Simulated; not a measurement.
**SiPH (singlet): the correlation ladder at distance Si1–P2 = 5.186 Å, 6-31G**

How much of the correlation energy of SiPH (singlet) does each wave-function method recover here?

Program: an electronic-structure code, Gaussian basis. Level of theory: 6-31G, core rule «outside noble gas», up to 10 orbitals frozen. These are calculated values, not measurements.

Plan: UHF; CCSD(T) on RHF; CCSD(T) on UHF; BCCD(T) on RHF; CISD; CCSDT(Q) on RHF; CCSDT(Q) on UHF; CISDTQ; CASSCF and MRCISD+Q, 2 electrons in 2 orbitals; CASSCF and NEVPT2, 2 electrons in 2 orbitals; CASSCF and MRCISD+Q, 10 electrons in 9 orbitals; CASSCF and NEVPT2, 10 electrons in 9 orbitals; Full CI.

19 further runs of the same task are left out: 1 for a known fault of the program, 15 that didn't finish, 3 set aside as unsound or not needed.

## 1. What is computed

The geometry derives from a PBE0/def2-TZVP stationary point (not a proven minimum). One bond is set to the value named and the two fragments are kept rigid.

3 atoms, charge 0, spin multiplicity 1.

Atoms are counted from 1 here; the program's logs count them from 0.

Bond lengths: Si1–H3 1.483 Å.

## 2. UHF

The input, in.yaml:

```yaml
crystal:
  periodic: [false, false, false]
  atoms:
    - {symbol: Si, position_ang: [0.000000, 0.000000, 1.234333]}
    - {symbol: P, position_ang: [0.000000, 0.000000, -3.951667]}
    - {symbol: H, position_ang: [0.000000, 0.000000, 2.717333]}
basis:
  gaussian: {orbitals: 6-31G}
magnetization: {spin_polarized: true, initial_magnetization: 0}
hamiltonian: {xc: hf}
output: {orbitals: {seedname: orbitals}}
```

Run with:

```sh
> dft run in.yaml --threads 1 --pin off --events-out ev --progress --plain --max-ram 2393MiB
```

The runs that follow: CCSD(T) on RHF; CCSD(T) on UHF; BCCD(T) on RHF; CISD; CCSDT(Q) on RHF; CCSDT(Q) on UHF; CISDTQ; CASSCF and MRCISD+Q, 2 electrons in 2 orbitals; CASSCF and NEVPT2, 2 electrons in 2 orbitals; CASSCF and MRCISD+Q, 10 electrons in 9 orbitals; CASSCF and NEVPT2, 10 electrons in 9 orbitals; Full CI.

**Question.** What will the summary of the whole plan be? Wanted: FCI below the RHF energy; RMP2 from FCI; UMP2 from FCI; RCCSD from FCI; RCCSD(T) from FCI; UCCSD(T) from FCI; RCCSDT(Q) from FCI; UCCSDT(Q) from FCI; NEVPT2 valence from FCI.

**Answer**, as computed:

```
                         quantity                                                                 value
         FCI below the RHF energy                                                            -6.6183 eV
                    RMP2 from FCI                                                       +61.68 kcal/mol
                    UMP2 from FCI                                                        +9.72 kcal/mol
                   RCCSD from FCI                                                       +24.19 kcal/mol
                RCCSD(T) from FCI                                                       +11.90 kcal/mol
                UCCSD(T) from FCI                                                        +0.02 kcal/mol
               RCCSDT(Q) from FCI                                                       +17.54 kcal/mol
               UCCSDT(Q) from FCI                                                        -0.07 kcal/mol
          NEVPT2 valence from FCI                                                        +6.32 kcal/mol
        MRCISD+Q valence from FCI                                                        -0.01 kcal/mol
levels within 1 kcal/mol (43 meV)  UCCSD, UCCSD(T), UCCSDT, UCCSDT(Q), MRCISD valence, MRCISD+Q valence
                    T1 diagnostic                                                                 0.087
   effectively unpaired electrons                                                                  6.00
```

In words: RCCSD(T) lands +11.90 kcal/mol from the yardstick (7.8 % of the correlation energy). CCSD(T) misses by +11.90 kcal/mol on the restricted determinant and by +0.02 kcal/mol on the unrestricted one; the two need not hold the same state or core. UCCSDT, UCCSDT(Q) fall below full CI: unrestricted runs freeze a spin-polarised core, another one than full CI's, and coupled cluster isn't variational. The occupations show strong static correlation (6.0 unpaired electrons where one determinant has 0). Of the multireference levels listed MRCISD+Q valence comes nearest in total energy (-0.01 kcal/mol), which doesn't show that its space is the better one. These misses are within one basis, not against nature.

Cost: 13 timed runs behind this (inputs of 3 atoms; 1 unconverged or failed) lasted 0.78 s to 5.2 min of wall time each (median 4.7 s), on one thread of Arm Neoverse V2. For example: CCSD(T)/6-31G (2 runs), 4.4 to 4.7 s each; CCSDT(Q)/6-31G (2 runs), 8 to 15 s each. Each time covers all that its run computed. The hosts were shared, so the times are rough. The program was a development build.
